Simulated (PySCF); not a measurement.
**Core binding energy against partial charge**

1,1-dichloropropane, C₃H₆Cl₂.
Cartesian coordinates in Å at the PBE0-D3(BJ)/def2-SVP level; atoms count from 1:
```xyz
11
C3H6Cl2 angstrom
C     -0.2572   -0.7401   -1.0540
C      0.6086    0.1500   -0.1825
C     -0.0450    0.6364    1.0953
Cl    -1.4821    1.6395    0.7544
Cl    -0.4756   -0.7240    2.1688
H     -0.5609   -1.6461   -0.5098
H     -1.1680   -0.2122   -1.3718
H      0.2929   -1.0485   -1.9545
H      0.9233    1.0496   -0.7377
H      1.5303   -0.3772    0.1160
H      0.6337    1.2727    1.6755
```

Binding energies: delta-SCF UKS SCAN, pcX-2 on the ionised atom, pcseg-1 elsewhere, spin-free X2C (PySCF 2.14.0). Charges: PBE0/pcSseg-1 ground-state density, for the ionised atom.

```
atom       environment  C 1s (eV)  Mulliken (e)  IAO (e)  Hirshfeld (e)  ESP (e)
  C1     methyl carbon     290.95        -0.280   -0.417         -0.124   -0.319
  C2  chain CH2 carbon     291.47        -0.221   -0.253         -0.076   +0.131
  C3      CHCl2 carbon     293.82        -0.233   -0.087         +0.043   -0.419
```

Give the correlation coefficient and slope of binding energy on charge for each scheme.

Hirshfeld: r = 0.99, slope 17.8 eV per e; IAO: r = 0.94, slope 8.7 eV per e; Mulliken: r = 0.48, slope 23.6 eV per e; ESP: r = -0.50, slope -2.6 eV per e. Hirshfeld charges have the highest r, on only 3 points.

The point-charge model writes a binding energy as kq + V + constant, with V the potential of the other atoms' charges at the site. What does it give with the IAO charges?

V = Σ 14.40 eV Å × q/r over all other atoms: +4.90 eV at C1, +2.41 eV at C2, +0.43 eV at C3. Fitting binding energy − V to q gives k = 22.2 eV per e and leaves an rms residual of 0.30 eV, against 0.43 eV for the fit on q alone. The model has no term for differences in relaxation between sites.

Isolated species at its PBE0-D3(BJ)/def2-SVP geometry (one conformer only).

Timing: of two timed runs behind this (inputs of 11 atoms), the shorter took 11 s of wall time and the longer 37 s, on one thread of Intel Xeon Platinum 8488C. Among them: PBE0/pcSseg-1 NMR shielding, 11 s. The hosts were shared, so the times are rough.
